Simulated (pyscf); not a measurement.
Elementary routes open to F–N(F)–F + F–SiH₃ in the gas phase (singlet surface):
A. HF + F–SiH₂–N(F)–F (F–N, H–Si broken; F–H, N–Si formed)
B. F–SiH₂–F + F–NH–F (F–N, H–Si broken; F–Si, H–N formed)

Optimised with ωB97X-D3(BJ)/def2-SVP in PySCF.

**Question.** Rank the routes by free-energy barrier at 900 K, lowest first, for ωB97M-D3(BJ)/def2-TZVP energies (ideal gas, 1 atm, RRHO with modes under 100 cm⁻¹ raised to 100, one conformer, R ln 2 for rigid chiral ones).

**Answer.** B (3.78 eV), A (4.25 eV)

Route B is the fastest of these, ahead of the next by 0.47 eV. The most stable products are those of B (ΔG = -3.56 eV), so kinetics and thermodynamics agree. At 298 K B is still the fastest. Only these routes are compared; each barrier is that of the saddle found, and lower ones may exist. 2 of the closed-shell references are unstable towards spin polarisation; treat their single-reference values with care.
